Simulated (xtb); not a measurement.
xtb input (GFN2-xTB):

```bash
xtb mol.xyz --gfn 2 --ohess tight --chrg -1 --uhf 1
```
mol.xyz:
```
5

F     -0.01702285    -1.02160841    -0.82888300
C     -0.01160425    -0.01050160     0.03731995
F     -0.17330827     1.11654821    -0.72100665
F     -0.96378893    -0.06559358     0.84381278
F      1.18361014     0.02398456     0.59305346
```

End of the output:

```
       2     70.57    -1.23360 ( 79.87%)    -0.95394 ( 20.13%)    -1.17730
       3    292.74    -0.43472 ( 99.91%)    -0.53288 (  0.09%)    -0.43481
Note: The following floating-point exceptions are signalling: IEEE_UNDERFLOW_FLAG IEEE_DENORMAL
normal termination of xtb
   ------------------------------------------------------------------------

   temp. (K)  partition function   enthalpy   heat capacity  entropy
                                   cal/mol     cal/K/mol   cal/K/mol   J/K/mol
 298.15  VIB   22.4                 1778.302     10.149     11.760
         ROT  0.355E+05              888.752      2.981     23.803
         INT  0.795E+06             2667.055     13.130     35.563
         TR   0.799E+27             1481.254      4.968     39.319
         TOT                        4148.3085    18.0985    74.8822   313.3070

       T/K    H(0)-H(T)+PV         H(T)/Eh          T*S/Eh         G(T)/Eh
   ------------------------------------------------------------------------
    298.15    0.661075E-02    0.178423E-01    0.355789E-01   -0.177366E-01
   ------------------------------------------------------------------------

         :::::::::::::::::::::::::::::::::::::::::::::::::::::
         ::                  THERMODYNAMIC                  ::
         :::::::::::::::::::::::::::::::::::::::::::::::::::::
         :: total free energy         -21.257355205409 Eh   ::
         ::.................................................::
         :: total energy              -21.239618562874 Eh   ::
         :: zero point energy           0.011231539386 Eh   ::
         :: G(RRHO) w/o ZPVE           -0.028968181921 Eh   ::
         :: G(RRHO) contrib.           -0.017736642535 Eh   ::
         :::::::::::::::::::::::::::::::::::::::::::::::::::::

optimized geometry written to: xtbopt.xyz

           -------------------------------------------------
          | TOTAL ENERGY              -21.239618562874 Eh   |
          | TOTAL ENTHALPY            -21.221776273068 Eh   |
          | TOTAL FREE ENERGY         -21.257355205409 Eh   |
          | GRADIENT NORM               0.000141105236 Eh/α |
          | HOMO-LUMO GAP              10.669354789571 eV   |
           -------------------------------------------------

------------------------------------------------------------------------
------------------------------------------------------------------------
 total:
 SCF:
 ANC optimizer:
 analytical hessian:
```
